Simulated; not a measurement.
Reaction: C2H5Cl (SMILES CCCl) → C2H5 (SMILES C[CH2], doublet) + Cl (doublet) (the C-Cl bond breaks)
Each species at its own B3LYP-D3(BJ)/def2-TZVP minimum.

Total energies in hartree. Radicals and triplets start from unrestricted determinants; spin-orbit coupling is neglected. Correlated methods leave the cores frozen. No relativity.

```csv
species,HF/cc-pV(T+d)Z,CCSD(T)/cc-pV(T+d)Z,HF/cc-pV(Q+d)Z,CCSD(T)/cc-pV(Q+d)Z,CCSD(T)/cc-pV(D+d)Z,CCSDT(Q)/cc-pV(D+d)Z
1: C2H5Cl (SMILES CCCl),-538.19992,-538.81133,-538.20875,-538.85913,-538.64789,-538.64948
"2: C2H5 (SMILES [CH2]C, doublet)",-78.62785,-79.00245,-78.63306,-79.02569,-78.91562,-78.91668
3: Cl (doublet),-459.48556,-459.67356,-459.48916,-459.69449,-459.60403,-459.60445
```

**Question.** Work out the bond dissociation energy (enthalpy at 298 K, B3LYP-D3(BJ) rigid-rotor harmonic-oscillator terms) in kcal/mol: take Hartree-Fock from cc-pV(Q+d)Z, extrapolate the CCSD(T) correlation energy as X^-3 (X = 3, 4), and add CCSDT(Q) - CCSD(T) in cc-pV(D+d)Z. The further terms named in the bracket sum to -0.00500 hartree. 1 hartree = 627.51 kcal/mol.

**Answer.** 
Species 1: correlation (64·(-0.65038) - 27·(-0.61141))/37 = -0.67882; step -0.00159; E1 = -538.20875 + (-0.67882) + (-0.00159) = -538.88916
Species 2: correlation (64·(-0.39263) - 27·(-0.37460))/37 = -0.40579; step -0.00106; E2 = -78.63306 + (-0.40579) + (-0.00106) = -79.03991
Species 3: correlation (64·(-0.20533) - 27·(-0.18800))/37 = -0.21798; step -0.00042; E3 = -459.48916 + (-0.21798) + (-0.00042) = -459.70756
-1·E1 +1·E2 +1·E3 -0.00500 = 0.13669 hartree = 85.8 kcal/mol.
